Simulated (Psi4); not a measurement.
# PH2 (SMILES [PH2]): U-r2SCAN/cc-pVTZ

Aim: the vertical doublet–quartet gap of PH2 at U-r2SCAN/cc-pVTZ, from 2 runs. 

The calculation is run with Psi4 1.11.

1 further run of the same task is left out (set aside as unsound or not needed).

## Step 1: The system as given

PH2: 3 atoms, total charge 0, spin state doublet. SMILES: `[PH2]`. The shape is that of a PBE0-D4/def2-TZVP optimisation.

Bond lengths: P1–H2 1.424 Å, P1–H3 1.424 Å. Angles: H2–P1–H3 91.5°.

## Step 2: The energy at U-r2SCAN/cc-pVTZ

Input file h2p.inp:

```
memory 1600 mb

molecule mol {
  0 2
  P      0.525730    -0.309370     0.258210
  H      0.114640     1.051490     0.176750
  H     -0.640370    -0.742120    -0.434970
  symmetry c1
}

set {
  basis cc-pVTZ
  reference uks
  puream true
  e_convergence 1e-09
  d_convergence 1e-08
  scf_type pk
  dft_radial_points 99
  dft_spherical_points 590
  maxiter 100
}

e_tot, wfn = energy('r2scan', return_wfn=True)
oeprop(wfn, 'MULLIKEN_CHARGES', 'MAYER_INDICES', 'LOWDIN_CHARGES', title='R2SCAN')
```

Command:

```
$ psi4 h2p.inp h2p.out -n 1
```

h2p.out:

```text
[...]
  Running in c1 symmetry.
[...]
  Nuclear repulsion =   11.408385682516982
[...]
  Multiplicity = 2
[...]
  Nalpha       = 9
  Nbeta        = 8
[...]
    Number of basis functions: 62
[...]
   @UKS iter   1:  -342.45084452999544   -2.55644e-01   4.68044e-03 DIIS/ADIIS
[...]
   @UKS iter  10:  -342.48961162597203   -2.95586e-12   4.20334e-09 DIIS
[...]
   @S^2 Observed:                7.594727906E-01
[...]
    Orbital Energies [Eh]
    ---------------------
    Alpha Occupied:
       1A    -76.791213     2A     -6.485623     3A     -4.635320
       4A     -4.628984     5A     -4.625736     6A     -0.606110
       7A     -0.362565     8A     -0.286982     9A     -0.236578
    Alpha Virtual:
      10A      0.007024    11A      0.031178    12A      0.178099
      13A      0.212651    14A      0.224735    15A      0.232358
      16A      0.233652    17A      0.275226    18A      0.285957
      19A      0.385920    20A      0.442180    21A      0.515989
      22A      0.588628    23A      0.782733    24A      0.822503
      25A      0.854544    26A      0.907622    27A      1.088103
[...]
  @UKS Final Energy:  -342.48961162597203
   => Energetics <=
    Nuclear Repulsion Energy =             11.4083856825169825
    One-Electron Energy =                -495.5937167794412517
    Two-Electron Energy =                 165.5984236178247784
    DFT Exchange-Correlation Energy =     -23.9027041468725692
    Empirical Dispersion Energy =           0.0000000000000000
    VV10 Nonlocal Energy =                  0.0000000000000000
    Total Energy =                       -342.4896116259720316
[...]
 Multipole Moments:
 ------------------------------------------------------------------------------------
     Multipole            Electronic (a.u.)      Nuclear  (a.u.)        Total (a.u.)
 ------------------------------------------------------------------------------------
 L = 1.  Multiply by 2.5417464519 to convert [e a0] to [Debye]
 Dipole X            :          1.3639243           -1.5940472           -0.2301229
 Dipole Y            :         -0.7244923            0.8467280            0.1222357
 Dipole Z            :         -0.0000000            0.0000000           -0.0000000
 Magnitude           :                                                    0.2605726
[...]
  Mulliken Charges: (a.u.)
   Center  Symbol    Alpha    Beta     Spin     Total
       1     P     8.07301  6.98746  1.08556 -0.06047
       2     H     0.46349  0.50627 -0.04278  0.03023
       3     H     0.46349  0.50627 -0.04278  0.03024
   Total alpha =  9.00000, Total beta =  8.00000, Total charge =  0.00000
  Lowdin Charges: (a.u.)
   Center  Symbol    Alpha    Beta     Spin     Total
       1     P     7.84205  6.88142  0.96064  0.27653
       2     H     0.57897  0.55929  0.01968 -0.13826
       3     H     0.57897  0.55929  0.01968 -0.13826
[...]
```

It took 17 s on 1 thread of Intel Xeon at 2.70GHz, shared host; peak memory 1.2 GiB.

## Step 3: The quartet, same level

Input file h2p.json:

```json
{
  "schema_name": "qcschema_input",
  "schema_version": 1,
  "molecule": {
    "schema_name": "qcschema_molecule",
    "schema_version": 2,
    "symbols": ["P", "H", "H"],
    "geometry": [0.99348572, -0.58462457, 0.48794618, 0.2166382, 1.98702812, 0.33400909, -1.21012392, -1.40240355, -0.82197417],
    "molecular_charge": 0,
    "molecular_multiplicity": 4,
    "fix_symmetry": "c1",
    "fix_com": true,
    "fix_orientation": true
  },
  "driver": "energy",
  "model": {
    "method": "r2scan",
    "basis": "cc-pVTZ"
  },
  "keywords": {
    "reference": "uks",
    "puream": true,
    "e_convergence": 1e-09,
    "d_convergence": 1e-08,
    "scf_type": "pk",
    "dft_radial_points": 99,
    "dft_spherical_points": 590,
    "maxiter": 100,
    "scf_properties": ["MULLIKEN_CHARGES", "DIPOLE", "WIBERG_LOWDIN_INDICES"]
  }
}
```

Command:

```
$ psi4 --qcschema h2p.json -n 1 --memory 1600MB
```

stdout:

```text
[...]
  Running in c1 symmetry.
[...]
  Nuclear repulsion =   11.408385686419805
[...]
  Multiplicity = 4
[...]
  Nalpha       = 10
  Nbeta        = 7
[...]
    Number of basis functions: 62
[...]
   @UKS iter   1:  -342.23803712543287   -4.28369e-02   4.09828e-03 DIIS/ADIIS
[...]
   @UKS iter  10:  -342.26932274810264   -1.25056e-12   4.21075e-09 DIIS
[...]
   @S^2 Observed:                3.755876839E+00
[...]
    Orbital Energies [Eh]
    ---------------------
    Alpha Occupied:
       1A    -76.851529     2A     -6.538674     3A     -4.689432
       4A     -4.687710     5A     -4.678446     6A     -0.648142
       7A     -0.389087     8A     -0.366619     9A     -0.273382
      10A     -0.063424
    Alpha Virtual:
      11A     -0.007152    12A      0.149275    13A      0.176302
      14A      0.188063    15A      0.191367    16A      0.198895
      17A      0.226858    18A      0.251642    19A      0.326159
      20A      0.401962    21A      0.469614    22A      0.539859
      23A      0.739108    24A      0.797014    25A      0.819352
[...]
  @UKS Final Energy:  -342.26932274810264
   => Energetics <=
    Nuclear Repulsion Energy =             11.4083856864198054
    One-Electron Energy =                -494.6755570064061658
    Two-Electron Energy =                 164.9192343299255299
    DFT Exchange-Correlation Energy =     -23.9213857580418043
    Empirical Dispersion Energy =           0.0000000000000000
    VV10 Nonlocal Energy =                  0.0000000000000000
    Total Energy =                       -342.2693227481026383
[...]
 Multipole Moments:
 ------------------------------------------------------------------------------------
     Multipole            Electronic (a.u.)      Nuclear  (a.u.)        Total (a.u.)
 ------------------------------------------------------------------------------------
 L = 1.  Multiply by 2.5417464519 to convert [e a0] to [Debye]
 Dipole X            :        -13.8802017           13.9088001            0.0285984
 Dipole Y            :          8.1679053           -8.1847440           -0.0168387
 Dipole Z            :         -6.8171825            6.8312276            0.0140451
 Magnitude           :                                                    0.0360371
[...]
  Mulliken Charges: (a.u.)
   Center  Symbol    Alpha    Beta     Spin     Total
       1     P     8.71620  6.25315  2.46306  0.03065
       2     H     0.64191  0.37342  0.26848 -0.01533
       3     H     0.64189  0.37343  0.26846 -0.01532
   Total alpha = 10.00000, Total beta =  7.00000, Total charge = -0.00000
  Wiberg Bond Indices using Orthogonal Lowdin Orbitals:
  Total Bond Index:
  Irrep: 1 Size: 3 x 3
[...]
```

The result, in JSON:

```text
{
 "driver": "energy",
 "model": {
  "method": "r2scan",
  "basis": "cc-pVTZ"
 },
 "success": true,
 "return_result": -342.26932274810264,
 "properties": {
  "calcinfo_nbasis": 62,
  "calcinfo_nmo": 62,
  "calcinfo_nalpha": 10,
  "calcinfo_nbeta": 7,
  "calcinfo_natom": 3,
  "nuclear_repulsion_energy": 11.408385686419805,
  "return_energy": -342.26932274810264,
  "scf_one_electron_energy": -494.67555700640617,
  "scf_two_electron_energy": 164.91923432992553,
  "scf_xc_energy": -23.921385758041804,
  "scf_dipole_moment": [0.028598387808539627, -0.016838694602096638, 0.014045105754294518],
  "scf_total_energy": -342.26932274810264,
  "scf_iterations": 10
 }
}
```

Run time: 16 s. Hardware: 1 thread of Intel Xeon at 2.70GHz, shared host; peak memory 1.2 GiB.

## Step 4: Summary of results

At U-r2SCAN/cc-pVTZ:

| quantity | value |
| --- | --- |
| doublet: total energy | -342.48961 Eh |
| doublet: dipole moment | 0.66 D |
| doublet: HOMO energy (highest over α and β) | -6.44 eV |
| doublet: LUMO energy (lowest over α and β) | -3.63 eV |
| doublet: ⟨S²⟩ | 0.759 |
| quartet: total energy | -342.26932 Eh |
| quartet: dipole moment | 0.09 D |
| quartet: HOMO energy (highest over α and β) | -1.73 eV |
| quartet: ⟨S²⟩ | 3.756 |
| vertical energy of the quartet above the doublet | 5.994 eV |

At this shape the quartet lies 5.99 eV (138 kcal/mol) above the doublet.
